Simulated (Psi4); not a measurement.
# UB3LYP/6-31G(d) (Cartesian functions) run of [C4H2]+ (SMILES C#C[C]=[CH+])

Aim: the vertical doublet–quartet gap of [C4H2]+ at UB3LYP/6-31G* (Cartesian functions), from 2 runs. 

The calculation is run with Psi4 1.11.

3 further runs of the same task are left out: 1 that didn't finish, 2 set aside as unsound or not needed.

## Step 1: The system as given

The species is [C4H2]+ (6 atoms), meant as a doublet with charge +1. SMILES: `C#C[C]=[CH+]`. Geometry: relaxed at GFN2-xTB.

Bond lengths: C1–C2 1.231 Å, C2–C3 1.334 Å, C3–C4 1.231 Å, C1–H5 1.065 Å, C4–H6 1.065 Å. Angles: C1–C2–C3 175.2°, C2–C3–C4 174.4°, C2–C1–H5 177.4°, C3–C4–H6 178.1°.

## Step 2: A single-point energy at UB3LYP/6-31G(d) (Cartesian functions)

c4h2.dat reads:

```
memory 1.6 GB

molecule molecule1 {
  1 2
  C      1.819810    -0.389410    -0.346970
  C      0.639370    -0.067610    -0.212330
  C     -0.643770     0.212280     0.021650
  C     -1.821170     0.395140     0.330330
  H      2.840800    -0.682740    -0.418180
  H     -2.835040     0.532340     0.625480
  symmetry c1
}

set basis 6-31G*
set reference uks
set puream false
set e_convergence 1e-09
set d_convergence 1e-08
set scf_type pk
set dft_radial_points 99
set dft_spherical_points 590
set maxiter 200

result, w = energy("b3lyp", return_wfn=True)
oeprop(w, "WIBERG_LOWDIN_INDICES", "DIPOLE", "QUADRUPOLE")
```

On the command line:

```bash
psi4 c4h2.dat c4h2.out -n 1
```

c4h2.out:

```text
Psi4 1.11 release

  Memory set to   1.490 GiB by Python driver.

   => Loading Basis Set <=

    Name: 6-31G*
    Role: ORBITAL
    Keyword: BASIS

         ---------------------------------------------------------
                                   SCF
                              UKS Reference
                        1 Threads,   1525 MiB Core
         ---------------------------------------------------------

  ==> Geometry <==

    Molecular point group: c1
    Full point group: C1

    Geometry (in Angstrom), charge = 1, multiplicity = 2:

       Center              X                  Y                   Z               Mass
    ------------   -----------------  -----------------  -----------------  -----------------
         C            1.821075902327    -0.422464116322    -0.301405904204    12.000000000000
         C            0.640635902327    -0.100664116322    -0.166765904204    12.000000000000
         C           -0.642504097673     0.179225883678     0.067214095796    12.000000000000
         C           -1.819904097673     0.362085883678     0.375894095796    12.000000000000
         H            2.842065902327    -0.715794116322    -0.372615904204     1.007825032230
         H           -2.833774097673     0.499285883678     0.671044095796     1.007825032230

  Running in c1 symmetry.

  Rotational constants: A =     76.46018  B =      0.14763  C =      0.14734 [cm^-1]
  Rotational constants: A = 2292218.63911  B =   4425.79057  C =   4417.27557 [MHz]
  Nuclear repulsion =   77.020939584956309

  Charge       = 1
  Multiplicity = 2
  Electrons    = 25
  Nalpha       = 13
  Nbeta        = 12

  ==> Algorithm <==

  SCF Algorithm Type is PK.
  DIIS enabled.
  MOM disabled.
  Fractional occupation disabled.
  Guess Type is SAD.
  Energy threshold   = 1.00e-09
  Density threshold  = 1.00e-08
  Integral threshold = 1.00e-12

  ==> Primary Basis <==

  Basis Set: 6-31G*
    Blend: 6-31G*
    Number of shells: 28
    Number of basis functions: 64
    Number of Cartesian functions: 64
    Spherical Harmonics?: false
    Max angular momentum: 2

  ==> DFT Potential <==

   => LibXC <=

    Version 7.1.2

   => Composite Functional: B3LYP <=

    B3LYP Hyb-GGA Exchange-Correlation Functional

    Deriv               =              1
    GGA                 =           TRUE
    Meta                =          FALSE

    Exchange Hybrid     =           TRUE
    MP2 Hybrid          =          FALSE

   => Exchange Functionals <=

    0.0800   Slater exchange
    0.7200         Becke 88

   => Exact (HF) Exchange <=

    0.2000               HF

   => Correlation Functionals <=

    0.1900   Vosko, Wilk & Nusair (VWN5_RPA)
    0.8100   Lee, Yang & Parr

   => LibXC Density Thresholds  <==

    XC_HYB_GGA_XC_B3LYP:  1.00E-15

   => Molecular Quadrature <=

    Radial Scheme          =       TREUTLER
    Pruning Scheme         =           NONE
    Nuclear Scheme         =       TREUTLER

    Blocking Scheme        =         OCTREE
    BS radius alpha        =              1
    Pruning alpha          =              1
    Radial Points          =             99
    Spherical Points       =            590
    Total Points           =         329068
    Total Blocks           =           2496
    Max Points             =            256
    Max Functions          =             63
    Weights Tolerance      =       1.00E-15

  ==> Integral Setup <==

  Using in-core PK algorithm.
   Calculation information:
      Number of atoms:                   6
      Number of AO shells:              28
      Number of primitives:             68
      Number of atomic orbitals:        64
      Number of basis functions:        64

      Integral cutoff                 1.00e-12
      Number of threads:                 1

  Performing in-core PK
  Using 4328480 doubles for integral storage.
  We computed 76327 shell quartets total.
  Whereas there are 82621 unique shell quartets.

  ==> DiskJK: Disk-Based J/K Matrices <==

    J tasked:                  Yes
    K tasked:                  Yes
    wK tasked:                  No
    Memory [MiB]:              640
    Schwarz Cutoff:          1E-12

  Cached 100.0% of DFT collocation blocks in 0.493 [GiB].

  Minimum eigenvalue in the overlap matrix is 9.6194063951E-05.
  Reciprocal condition number of the overlap matrix is 1.5235735128E-05.
    Using symmetric orthogonalization.

  ==> Pre-Iterations <==

  SCF Guess: Superposition of Atomic Densities via on-the-fly atomic UHF (no occupation information).

   -------------------------
    Irrep   Nso     Nmo
   -------------------------
     A         64      64
   -------------------------
    Total      64      64
   -------------------------

  ==> Iterations <==

                        Total Energy        Delta E     RMS |[F,P]|

   @UKS iter SAD:  -152.78555712237764   -1.52786e+02   0.00000e+00
   @UKS iter   1:  -153.05257720253167   -2.67020e-01   5.76221e-03 DIIS/ADIIS
   @UKS iter   2:  -153.06687420589128   -1.42970e-02   5.15308e-03 DIIS/ADIIS
   @UKS iter   3:  -153.10794082482386   -4.10666e-02   3.12413e-03 DIIS/ADIIS
   @UKS iter   4:  -153.12868552752931   -2.07447e-02   1.51617e-04 DIIS/ADIIS
   @UKS iter   5:  -153.12880136166578   -1.15834e-04   5.61644e-05 DIIS
   @UKS iter   6:  -153.12883120784051   -2.98462e-05   1.70973e-05 DIIS
   @UKS iter   7:  -153.12883322039687   -2.01256e-06   2.54175e-05 DIIS
   @UKS iter   8:  -153.12883509351019   -1.87311e-06   3.84058e-06 DIIS
   @UKS iter   9:  -153.12883521853385   -1.25024e-07   1.78240e-06 DIIS
   @UKS iter  10:  -153.12883522836782   -9.83397e-09   8.40125e-07 DIIS
   @UKS iter  11:  -153.12883523097352   -2.60570e-09   1.06558e-07 DIIS
   @UKS iter  12:  -153.12883523102985   -5.63318e-11   2.55786e-08 DIIS
   @UKS iter  13:  -153.12883523104136   -1.15108e-11   1.31247e-08 DIIS
   @UKS iter  14:  -153.12883523105106   -9.69180e-12   1.25976e-08 DIIS
   @UKS iter  15:  -153.12883523106080   -9.74865e-12   1.25084e-08 DIIS
   @UKS iter  16:  -153.12883523108013   -1.93268e-11   1.24406e-08 DIIS
   @UKS iter  17:  -153.12883523111506   -3.49303e-11   1.23836e-08 DIIS
   @UKS iter  18:  -153.12883523115619   -4.11262e-11   1.23303e-08 DIIS
   @UKS iter  19:  -153.12883523126089   -1.04706e-10   1.25056e-08 DIIS
   @UKS iter  20:  -153.12883523143142   -1.70530e-10   1.20126e-08 DIIS
   @UKS iter  21:  -153.12883523248195   -1.05052e-09   1.15240e-08 DIIS
   @UKS iter  22:  -153.12883523400589   -1.52394e-09   1.04997e-08 DIIS
   @UKS iter  23:  -153.12883523410343   -9.75433e-11   8.76450e-09 DIIS
  Energy and wave function converged.

  ==> Post-Iterations <==

   Electrons on quadrature grid:
      Nalpha   =   13.0000000191 ; deviation = 1.910e-08
      Nbeta    =   12.0000000193 ; deviation = 1.934e-08
      Ntotal   =   25.0000000384 ; deviation = 3.844e-08

   @Spin Contamination Metric:   1.606806114E-02
   @S^2 Expected:                7.500000000E-01
   @S^2 Observed:                7.660680611E-01
   @S   Expected:                5.000000000E-01
   @S   Observed:                5.000000000E-01

    Orbital Energies [Eh]
    ---------------------

    Alpha Occupied:

       1A    -10.513871     2A    -10.513795     3A    -10.502561
       4A    -10.501743     5A     -1.087293     6A     -1.033404
       7A     -0.910805     8A     -0.796826     9A     -0.778715
      10A     -0.637490    11A     -0.621233    12A     -0.549151
      13A     -0.526661

    Alpha Virtual:

      14A     -0.308033    15A     -0.290636    16A     -0.129598
      17A     -0.097839    18A     -0.094072    19A     -0.089313
      20A      0.027382    21A      0.175836    22A      0.187068
      23A      0.195267    24A      0.250732    25A      0.262192
      26A      0.302522    27A      0.317224    28A      0.411237
      29A      0.423457    30A      0.501782    31A      0.523999
      32A      0.532897    33A      0.545958    34A      0.705975
      35A      0.747407    36A      0.828395    37A      0.933020
      38A      1.038435    39A      1.051560    40A      1.176949
      41A      1.176994    42A      1.239883    43A      1.293498
      44A      1.293564    45A      1.377810    46A      1.382375
      47A      1.478726    48A      1.548079    49A      1.548164
      50A      1.621949    51A      1.738305    52A      1.738786
      53A      1.975222    54A      2.001939    55A      2.011498
      56A      2.316639    57A      2.715283    58A      2.726203
      59A      2.801701    60A      3.288420    61A      3.780956
      62A      3.894865    63A      4.065445    64A      5.003332

    Beta Occupied:

       1A    -10.507245     2A    -10.507152     3A    -10.501475
       4A    -10.500641     5A     -1.074081     6A     -1.009200
       7A     -0.901636     8A     -0.789692     9A     -0.773239
      10A     -0.618121    11A     -0.599167    12A     -0.517639

    Beta Virtual:

      13A     -0.445836    14A     -0.283963    15A     -0.264734
      16A     -0.109798    17A     -0.094577    18A     -0.082916
      19A     -0.077064    20A      0.034073    21A      0.179445
      22A      0.194524    23A      0.202985    24A      0.264529
      25A      0.268770    26A      0.322937    27A      0.333694
      28A      0.425830    29A      0.428536    30A      0.508556
      31A      0.534029    32A      0.539590    33A      0.546883
      34A      0.710850    35A      0.753826    36A      0.834970
      37A      0.941235    38A      1.053380    39A      1.058965
      40A      1.192823    41A      1.193739    42A      1.247263
      43A      1.321608    44A      1.322839    45A      1.385700
      46A      1.398610    47A      1.483624    48A      1.573624
      49A      1.575628    50A      1.636468    51A      1.754330
      52A      1.756010    53A      1.989077    54A      2.006444
      55A      2.029187    56A      2.327935    57A      2.728138
      58A      2.733310    59A      2.809456    60A      3.293096
      61A      3.793091    62A      3.912939    63A      4.074512
      64A      5.008936

    Final Occupation by Irrep:
              A
    DOCC [    12 ]
    SOCC [     1 ]
    NA   [    13 ]
    NB   [    12 ]

  @UKS Final Energy:  -153.12883523410343

   => Energetics <=

    Nuclear Repulsion Energy =             77.0209395849563094
    One-Electron Energy =                -350.2388140942127848
    Two-Electron Energy =                 137.8467596151797352
    DFT Exchange-Correlation Energy =     -17.7577203400266797
    Empirical Dispersion Energy =           0.0000000000000000
    VV10 Nonlocal Energy =                  0.0000000000000000
    Total Energy =                       -153.1288352341034340

  UHF NO Occupations:
  HONO-2 :   11  A 1.9997236
  HONO-1 :   12  A 1.9928580
  HONO-0 :   13  A 1.0000000
  LUNO+0 :   14  A 0.0071420
  LUNO+1 :   15  A 0.0002764
  LUNO+2 :   16  A 0.0002435
  LUNO+3 :   17  A 0.0002371

Computation Completed

Properties will be evaluated at   0.000000,   0.000000,   0.000000 [a0]

Properties computed using the SCF density matrix

 Multipole Moments:

 ------------------------------------------------------------------------------------
     Multipole            Electronic (a.u.)      Nuclear  (a.u.)        Total (a.u.)
 ------------------------------------------------------------------------------------

 L = 1.  Multiply by 2.5417464519 to convert [e a0] to [Debye]
 Dipole X            :         -0.0050547            0.0077733            0.0027186
 Dipole Y            :          0.1299465           -0.2029699           -0.0730233
 Dipole Z            :         -0.1763751            0.2797673            0.1033922
 Magnitude           :                                                    0.1266086

 ------------------------------------------------------------------------------------

	total time  =         20 seconds =       0.33 minutes

Properties will be evaluated at   0.000000,   0.000000,   0.000000 [a0]
OEProp: No title given, name of density matrix used for the following properties is 'SCF alpha density'

 Multipole Moments:

 ------------------------------------------------------------------------------------
     Multipole            Electronic (a.u.)      Nuclear  (a.u.)        Total (a.u.)
 ------------------------------------------------------------------------------------

 L = 1.  Multiply by 2.5417464519 to convert [e a0] to [Debye]
 Dipole X            :         -0.0050547            0.0077733            0.0027186
 Dipole Y            :          0.1299465           -0.2029699           -0.0730233
 Dipole Z            :         -0.1763751            0.2797673            0.1033922
 Magnitude           :                                                    0.1266086

 L = 2.  Multiply by 1.3450342976 to convert [e a0^2] to [Debye ang]
 Quadrupole XX       :       -213.2028780          217.1820914            3.9792134
 Quadrupole XY       :         42.4485669          -46.7697245           -4.3211576
 Quadrupole XZ       :         36.5257009          -40.2050515           -3.6793506
 Quadrupole YY       :        -24.9768189           10.2584958          -14.7183231
 Quadrupole YZ       :         -8.2586342            8.4112752            0.1526410
 Quadrupole ZZ       :        -22.3534782            7.7705147          -14.5829635
 Traceless XX        :       -126.3584863          138.7783907           12.4199044
 Traceless YY        :         61.8675728          -68.1452048           -6.2776320
 Traceless ZZ        :         64.4909135          -70.6331859           -6.1422724

 ------------------------------------------------------------------------------------

  Wiberg Bond Indices using Orthogonal Lowdin Orbitals:

  Total Bond Index:
  Irrep: 1 Size: 6 x 6

                 1                   2                   3                   4                   5

    1     0.00000000000000     2.45114414782390     0.17872315809464     0.22984877275782     0.87411228945734
    2     2.45114414782390     0.00000000000000     1.49562959808536     0.17908305477768     0.05124294774492
    3     0.17872315809464     1.49562959808536     0.00000000000000     2.45139677575793     0.00706220264772
    4     0.22984877275782     0.17908305477768     2.45139677575793     0.00000000000000     0.00047492758314
    5     0.87411228945734     0.05124294774492     0.00706220264772     0.00047492758314     0.00000000000000
    6     0.00047301326470     0.00705321646871     0.05116583984606     0.87422722723349     0.00007408913947

                 6

    1     0.00047301326470
    2     0.00705321646871
    3     0.05116583984606
    4     0.87422722723349
    5     0.00007408913947
    6     0.00000000000000

  Alpha Contribution:
  Irrep: 1 Size: 6 x 6

                 1                   2                   3                   4                   5

    1     0.00000000000000     1.39868085717540     0.04692562939523     0.12864728512016     0.43302255178730
    2     1.39868085717540     0.00000000000000     0.63773519684939     0.04700461800021     0.02588474625167
    3     0.04692562939523     0.63773519684939     0.00000000000000     1.39864177747098     0.00360773570446
    4     0.12864728512016     0.04700461800021     1.39864177747098     0.00000000000000     0.00024232116642
    5     0.43302255178730     0.02588474625167     0.00360773570446     0.00024232116642     0.00000000000000
    6     0.00024165431813     0.00360145119873     0.02584785734380     0.43308991444675     0.00003886530955

                 6

    1     0.00024165431813
    2     0.00360145119873
    3     0.02584785734380
    4     0.43308991444675
    5     0.00003886530955
    6     0.00000000000000

  Beta Contribution:
  Irrep: 1 Size: 6 x 6

                 1                   2                   3                   4                   5

    1     0.00000000000000     1.05246329064850     0.13179752869941     0.10120148763765     0.44108973767004
    2     1.05246329064850     0.00000000000000     0.85789440123597     0.13207843677747     0.02535820149325
    3     0.13179752869941     0.85789440123597     0.00000000000000     1.05275499828696     0.00345446694325
    4     0.10120148763765     0.13207843677747     1.05275499828696     0.00000000000000     0.00023260641672
    5     0.44108973767004     0.02535820149325     0.00345446694325     0.00023260641672     0.00000000000000
    6     0.00023135894657     0.00345176526998     0.02531798250226     0.44113731278674     0.00003522382992

                 6

    1     0.00023135894657
    2     0.00345176526998
    3     0.02531798250226
    4     0.44113731278674
    5     0.00003522382992
    6     0.00000000000000

  Atomic Valences:

 #  #
 Irrep: 1
      1:    3.734301381398391
      2:    4.184152964900581
      3:    4.183977574431715
      4:    3.735030758110067
      5:    0.932966456572587
      6:    0.932993385952438

    Psi4 run time: 0:00:19.96
```

Wall time 21 s (1 thread of Intel Xeon Platinum 8488C (Sapphire Rapids), shared host); peak memory 0.76 GiB.

[end of part 1 of 2]
